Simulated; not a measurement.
1T (CdI2-type) HfS₂ was calculated with r²SCAN (plane waves, PAW).

Run with plane-wave cutoff 560 eV, 12×12×6 k mesh (along the axes of the cell as run), Fermi–Dirac smearing 0.01 eV, scalar-relativistic PAW data made under PBE.

Energies at three volumes about the minimum:

```csv
V (Å³/atom),E − E_lowest (meV/atom)
23.087,0.50
23.558,0.00
24.029,0.37
```

**Question.** Fit a parabola by hand: where is the minimum, and what is the bulk modulus?

**Answer.** Slopes: (0.00 − 0.50)/(23.558 − 23.087) = -1.062 and (0.37 − 0.00)/(24.029 − 23.558) = 0.786 meV/Å³. Curvature E″ = 2 × (0.786 − (-1.062))/(24.029 − 23.087) = 3.924 meV/Å⁶. From the middle of the first interval, the slope vanishes at V0 = 23.3225 − (-1.062)/3.924 = 23.593 Å³/atom. B = V0 E″ = 23.593 × 3.924 meV/Å³ × 0.1602 GPa per meV/Å³ = 14.8 GPa. The full Birch–Murnaghan fit to all volumes gives V0 = 23.566 Å³/atom and B0 = 14.7 GPa.

Shape and atoms are relaxed at each volume.

Note: for a layered or molecular solid the relaxed cell lies over 5 % above the published volume, where the minimum can be shallow; the cell comes from a level without a dispersion term, which matters for the spacing of layers, chains or molecules; the bulk modulus comes from volumes at which shape and atoms were relaxed.

The program is a code for electronic structure.
